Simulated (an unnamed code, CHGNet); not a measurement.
For chalcopyrite AgInS₂, the machine-learned potential CHGNet-r²SCAN (trained on r²SCAN data) gives:

```
Quantity               Result
-------------------  --------
lattice parameter a   5.915 Å
c axis length        11.284 Å
```

Problem. What does r²SCAN in the unnamed code (PAW) give for the same quantities?

Solution. 
- lattice constant a: 5.896 Å (shrinks by 0.3 %)
- lattice parameter c: 11.332 Å (rises by 0.4 %)

Changes are worked out from the printed values.

Unless a cell is named, each level is at its own relaxed cell (CHGNet-r²SCAN 24.67, r²SCAN 24.62 Å³/atom).

Caveats: the relaxation could not lower the start's symmetry, so the cell can be a saddle point above a distorted one (CHGNet-r²SCAN). The unnamed code's density-functional and Hartree–Fock values are scalar-relativistic unless marked +SOC, with PAW data made under PBE.

The unnamed code is a quantum-chemistry and plane-wave program.
